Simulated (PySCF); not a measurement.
# quartet CF at 6 levels

We compute a comparison of 6 runs (U-r2SCAN/cc-pVTZ, UB3LYP/cc-pVTZ, UBHLYP/cc-pVTZ, USVWN5/cc-pVTZ, USCS-MP2/cc-pVTZ, UCCSD(T)/cc-pVTZ) of quartet CF. 

Program for the calculation: PySCF 2.14.0.

4 further runs of the same task are left out: 4 set aside as unsound or not needed. Runs told in other sessions of the task aren't counted.

### 1 The structure to begin with

The species is CF (2 atoms), meant as a quartet with charge 0. As SMILES of the parent species, `[C]F`. Geometry: relaxed at GFN2-xTB. That shape belongs to the parent species and isn't relaxed for this state.

Bond lengths: C1–F2 1.274 Å.

### 2 A single-point energy at U-r2SCAN/cc-pVTZ (run 1)

job.py

```python
from pyscf import gto, dft

molecule = gto.M(
    atom='''
C      0.000000     0.000000     0.000000
F      0.000000     0.000000     2.408267
''',
    unit='bohr',
    basis='cc-pvtz',
    spin=3,
    verbose=3,
    max_memory=1860,
)

ks = dft.UKS(molecule)
ks.xc = 'r2scan'
ks.grids.level = 5
ks.conv_tol = 1e-10
ks.kernel()
if not ks.converged:
    ks = ks.newton().run(ks.mo_coeff, ks.mo_occ)

etot = ks.e_tot
print(f'total energy: {etot:.8f} hartree')
```

Command:

```
$ OMP_NUM_THREADS=1 python job.py
```

The log of the run:

```text
WARN: HOMO -0.112634968540814 >= LUMO -0.365597985393318

WARN: HOMO -0.230553138530718 >= LUMO -0.263579535699781

WARN: HOMO -0.213241878253132 >= LUMO -0.227355188431536

WARN: HOMO -0.198052050114359 >= LUMO -0.197456508294657

converged SCF energy = -137.652653633882  <S^2> = 3.7542623  2S+1 = 4.0021306
total energy: -137.65265363 hartree
```

It took 12 s on 1 thread of Arm Neoverse V1, shared host; peak memory 0.32 GiB.

### 3 The energy at UB3LYP/cc-pVTZ (run 2)

input.py

```python
from pyscf import gto, dft

mol = gto.M(
    atom='''
C      0.000000     0.000000     0.000000
F      0.000000     0.000000     2.408267
''',
    basis='cc-pvtz',
    max_memory=1860,
    unit='bohr',
    charge=0,
    spin=3,
    verbose=4,
)

mf = dft.UKS(mol)
mf.xc = 'b3lyp'
mf.grids.level = 5
mf.conv_tol = 1e-10
mf.kernel()
if not mf.converged:
    mf = mf.newton().run(mf.mo_coeff, mf.mo_occ)

e_final = mf.e_tot
print(f'total energy: {e_final:.8f} hartree')
```

Command:

```
$ OMP_NUM_THREADS=1 python input.py
```

The log of the run:

```text
PySCF version 2.14.0

[INPUT] num. atoms = 2
[INPUT] num. electrons = 15
[INPUT] charge = 0
[INPUT] spin (= nelec alpha-beta = 2S) = 3
[INPUT] symmetry False subgroup None
[INPUT] Mole.unit = bohr
[INPUT] Symbol           X                Y                Z      unit          X                Y                Z       unit  Magmom
[INPUT]  1 C      0.000000000000   0.000000000000   0.000000000000 AA    0.000000000000   0.000000000000   0.000000000000 Bohr   0.0
[INPUT]  2 F      0.000000000000   0.000000000000   1.274400014211 AA    0.000000000000   0.000000000000   2.408267000000 Bohr   0.0

nuclear repulsion = 22.4227629245428
number of shells = 18
number of NR pGTOs = 84
number of NR cGTOs = 60
basis = cc-pvtz
ecp = {}

[... 34 lines left out ...]
WARN: HOMO -0.104373384649342 >= LUMO -0.374881545405055
[... 5 lines left out ...]
WARN: HOMO -0.27759588513749 >= LUMO -0.309976789950396
[... 5 lines left out ...]
WARN: HOMO -0.248375856965407 >= LUMO -0.261082842769406
[... 5 lines left out ...]
WARN: HOMO -0.229975359414802 >= LUMO -0.233866254261784
[... 30 lines left out ...]
converged SCF energy = -137.696995570439  <S^2> = 3.7529992  2S+1 = 4.0014993
total energy: -137.69699557 hartree
```

Wall time 5.7 s (1 thread of Arm Neoverse V1, shared host); peak memory 0.29 GiB.

Runs 3 to 5 aren't shown in full; the table further down has their settings and results.

### 4 A single-point energy at UCCSD(T)/cc-pVTZ (run 6)

job.py

```python
from pyscf import gto, scf, cc

molecule = gto.M(
    atom=[
    ('C', (0.000000, 0.000000, 0.000000)),
    ('F', (0.000000, 0.000000, 1.274400)),
],
    max_memory=1860,
    basis='cc-pvtz',
    spin=3,
    verbose=3,
)

myscf = scf.UHF(molecule)
myscf.conv_tol = 1e-10
myscf.kernel()
if not myscf.converged:
    myscf = myscf.newton().run(myscf.mo_coeff, myscf.mo_occ)

mycc = cc.CCSD(myscf, frozen=2)
mycc.kernel()
e_t = mycc.ccsd_t()
energy = mycc.e_tot + e_t
print('Final energy', energy)
```

Command:

```
$ OMP_NUM_THREADS=1 python job.py
```

The log of the run:

```text
WARN: HOMO -0.00431009813947848 >= LUMO -0.424145409455035

converged SCF energy = -137.141333360219  <S^2> = 3.7559142  2S+1 = 4.002956
E(UCCSD) = -137.4634726585585  E_corr = -0.3221392983391006
UCCSD(T) correction = -0.00954556043488443
Final energy -137.47301821899336
```

Run time: 14 s. Hardware: 1 thread of Arm Neoverse V1, shared host; peak memory 0.61 GiB.

### 5 Overview of the runs

```csv
run,level,integration grid,frozen core orbitals,energy (Eh),dipole moment (D) of the reference,HOMO energy (eV),LUMO energy (eV),wall time
1,U-r2SCAN/cc-pVTZ,5,–,-137.652654,0.51,-5.55,-5.37,12 s
2,UB3LYP/cc-pVTZ,5,–,-137.696996,0.46,-6.37,-6.26,5.7 s
3,UBHLYP/cc-pVTZ,5,–,-137.644394,0.64,-8.29,-4.81,6 s
4,USVWN5/cc-pVTZ,5,–,-136.704228,0.31,-5.12,–,3.6 s
5,USCS-MP2/cc-pVTZ,–,2,-137.436137,0.95,-11.56,0.08,1.2 s
6,UCCSD(T)/cc-pVTZ,–,2,-137.473018,0.95,-11.56,0.08,14 s
```

### 6 Results

| quantity | value |
| --- | --- |
| run 6: total energy | -137.47302 Eh |
| run 6: dipole moment (Hartree–Fock density) | 0.95 D |
| run 6: HOMO energy (Hartree–Fock orbitals) (highest over α and β) | -11.56 eV |
| run 6: LUMO energy (Hartree–Fock orbitals) (lowest over α and β) | 0.08 eV |
| run 6: correlation energy (2 core orbitals frozen) | -331.7 mEh |
| run 6: (T) correction | -9.55 mEh |
| run 6: ⟨S²⟩ of the reference determinant | 3.756 |
| run 6: T1 diagnostic | 0.017 |

What this shows: Over runs 1, 2, 3, 4 the dipole moment (its size) runs from 0.31 D (USVWN5/cc-pVTZ) to 0.64 D (UBHLYP/cc-pVTZ). Totals of different functionals can't be ranked against each other. All runs together took 42 s, the longest 14 s.
